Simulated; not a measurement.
Input (revPBE/def2-TZVPD):

Input:
```yaml
crystal:
  periodic: [false, false, false]
  atoms:
    - {symbol: F, position_ang: [-0.00000000, -0.00000000, -0.09245367]}
    - {symbol: H, position_ang: [0.00000000, 0.00000000, 0.83208299]}
basis:
  gaussian:
    orbitals: def2-TZVPD
hamiltonian:
  xc: {name: revPBE}
output: {forces: true}
```

Output:

```
Functional definition: revPBE
integrals: 0.00 GiB planned
248 factors; their error is unknown
mean field: 0.07 GiB planned
mean field evaluation 1: about -2732.0004 eV, gradient 3.5e1 eV
mean field evaluation 2: about -2725.9855 eV, gradient 7.4e1 eV
mean field evaluation 4: about -2733.6454 eV, gradient 4.6e-1 eV
mean field evaluation 8: about -2733.6431 eV, gradient 1.5e-3 eV
mean field -2733.64311433 eV, -100.4595315217 hartree, gradient 3.9e-6 eV, S^2 0.000000; 0 other end points of the search recorded, 0 dependent functions left out
the calculation of the forces begins
reference -2733.64316164 eV, -100.4595332603 hartree; 5, 5 occupied and 44, 44 virtual orbitals, 248 factors
Total energy: -2733.64316164 eV, -100.4595332603 hartree
Atom 0 at    -0.000000    -0.000000    -0.092454 Å, force    -0.000000     0.000000    -0.496468 eV/Å
Atom 1 at     0.000000     0.000000     0.832083 Å, force     0.000000    -0.000000     0.496468 eV/Å
Dipole moment:     0.000000     0.000000     0.361920 e Å
```
